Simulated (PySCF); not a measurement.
CF3 (SMILES F[C-](F)F), charge -1, singlet, geometry from GFN2-xTB. Base run: PySCF with MP2/3-21G.

PySCF was given this input:
```python
from pyscf import gto, scf, mp

mol = gto.M(
    atom='''
C     0.010183   -0.006571    0.532454
F    -0.018076    1.277920   -0.102267
F     1.110975   -0.622813   -0.147318
F    -1.099689   -0.650726   -0.105384
''',
    basis='3-21g',
    charge=-1,
    spin=0,
    verbose=3,
)

mf = scf.RHF(mol)
mf.kernel()

pt = mp.MP2(mf)
pt.kernel()
print('E(MP2) = %.10f' % pt.e_tot)
```

Each row names what was changed in the base input (with any setting that the change needs).

```tsv
change	ΔE vs base (kcal/mol)	SCF-reference <S^2>	SCF cycles	outcome
base	0.000	0.000	9	converged
charge = -2; multiplicity = 2	384.3	0.760	21	converged
charge = -1; multiplicity = 3	160.8	2.011	30	converged
reference = unrestricted	0.000	0.000	10	converged
charge = 1; multiplicity = 1	306.5	0.000	11	converged
charge = 0; multiplicity = 2	[?]	[?]	12	converged
charge = 0; multiplicity = 4	-	-	50	not converged
charge = -1; multiplicity = 5	428.4	6.017	10	converged
```

### Question
Fill in the missing entries.

### Answer

- charge = 0; multiplicity = 2, ΔE vs base (kcal/mol): 22.48
- charge = 0; multiplicity = 2, SCF-reference <S^2>: 0.757

Open shells are given as the SCF converged; they aren't shown to be the lowest states, and a large step between rows can be another state.

All states are at the same geometry, so the differences are vertical. Another spin state of an ion may lie lower. Anions depend strongly on diffuse functions, and one that lies above the neutral species isn't bound at this level. A row whose <S^2> is well above S(S+1) is a mixture of spin states.
